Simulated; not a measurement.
Gas-phase electronic energies from the program, PBE0-D4/def2-TZVP geometries. CBS: MP2 limit from def2 TZ/QZ plus the TZ coupled-cluster correction, frozen cores. This one scheme is used for every species. DFT in def2-TZVPP. B3LYP here is the variant with VWN-RPA as its local correlation; programs differ in this. Each species was taken in one conformer, which may not be the lowest.

Reaction (formal hydrolysis of a C–S bond): `C=C(S)OC` + H₂O → `C=C(O)OC` + H₂S

(1) Is it downhill or uphill in electronic energy at CCSD(T)/CBS, and by how much? (Best estimate.)

(2) What do these levels give: r2SCAN-D4, PBE0-D4, B3LYP-D4, ωB97X-V, ωB97M-V, B2PLYP, PBE, r2SCAN, B3LYP, MP2/def2-TZVPP, CCSD(T)/def2-TZVPP, SCS-MP2/def2-QZVPP? (An estimate is asked.)

Largest T1 diagnostic among the species: 0.012.

## Answers

(1) Computed: Uphill: ΔE = +0.7 kcal/mol.

(2) Computed: r2SCAN-D4 -1.9, PBE0-D4 -1.3, B3LYP-D4 -1.3, ωB97X-V -2.6, ωB97M-V -2.1, B2PLYP -1.4, PBE -1.4, r2SCAN -2.1, B3LYP -2.7, MP2/def2-TZVPP 1.4, CCSD(T)/def2-TZVPP -0.7, SCS-MP2/def2-QZVPP 1.0 kcal/mol.

In def2-TZVPP, CCSD(T) changes the Hartree–Fock value by +5.3 kcal/mol (the triples alone add +0.9 kcal/mol) and MP2 changes it by +7.3 kcal/mol. From PBE to PBE0 (25 % exact exchange), in def2-TZVPP and without D4, ΔE moves by −0.7 kcal/mol.

Wall times of runs on species here (3 to 11 atoms): B97M-V/def2-TZVPP single point (2 runs), 0.55 s each on 2 threads; CCSD(T)/def2-TZVPP single point (4 runs), 0.3 s to 1.9 min each on 2 to 4 threads. The processor was Arm Neoverse V2 (where recorded). Some hosts were shared, so the times are rough. The program was a development build.
